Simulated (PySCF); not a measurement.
All of these have the formula C4H5NO. Computed with TDDFT CAM-B3LYP/def2-SVPD, vertical, gas phase, core orbitals frozen in the response (PySCF). Geometries: PBE0-D3(BJ)/def2-SVP; one conformer of each isolated species. Triplets are in the Tamm–Dancoff approximation.

A. `Nc1ccoc1`
B. `C[C@@]1(C#N)CO1`
C. `Cc1ccno1`

Lowest singlet levels (six at most, fewer where fewer were computed) with oscillator strengths:

1. 5.41 eV (f 0.002); 5.64 eV (f 0.081); 6.24 eV (f 0.001); 6.52 eV (f 0.014); 6.67 eV (f 0.030); 7.02 eV (f 0.011); T1 3.82 eV
2. 6.45 eV (f 0.189); 6.61 eV (f 0.006); 7.10 eV (f 0.003); 7.30 eV (f 0.017); 8.00 eV (f 0.003); 8.28 eV (f 0.017); T1 4.25 eV
3. 7.25 eV (f 0.010); 7.54 eV (f 0.008); 7.72 eV (f 0.008); 7.86 eV (f 0.019); 8.24 eV (f 0.001); 8.46 eV (f 0.010); T1 6.01 eV

Task: Which spectrum belongs to which structure?

Result: 1 = A, 2 = C, 3 = B.
- A: S1 at 5.41 eV, HOMO→LUMO (90%); Löwdin shares by element: HOMO carbon 59% or more, nitrogen 22% (atoms not listed hold the other 19%); LUMO hydrogen 33% or more, nitrogen 15%, carbon 13% or more (atoms not listed hold the other 39%); HOMO -7.15 and LUMO 1.36 eV.
- B: S1 at 7.25 eV, HOMO-1→LUMO (12%), HOMO-1→LUMO+2 (12%), HOMO→LUMO+1 (11%); Löwdin shares by element: HOMO oxygen 54%, carbon 19% or more, nitrogen 11% (atoms not listed hold the other 17%); LUMO carbon 42% or more, nitrogen 15% (atoms not listed hold the other 43%); HOMO -10.33 and LUMO 1.01 eV.
- C: S1 at 6.45 eV, HOMO→LUMO (93%); Löwdin shares by element: HOMO carbon 57% or more, nitrogen 26% (atoms not listed hold the other 17%); LUMO carbon 37% or more, nitrogen 22%, oxygen 15% (atoms not listed hold the other 25%); HOMO -8.79 and LUMO 0.75 eV; point group Cs.

Run times: 3 timed runs behind this (TDDFT CAM-B3LYP/def2-SVPD; inputs of 11 atoms) took 40 s to 1.9 min of wall time each, on one thread (processor not recorded).
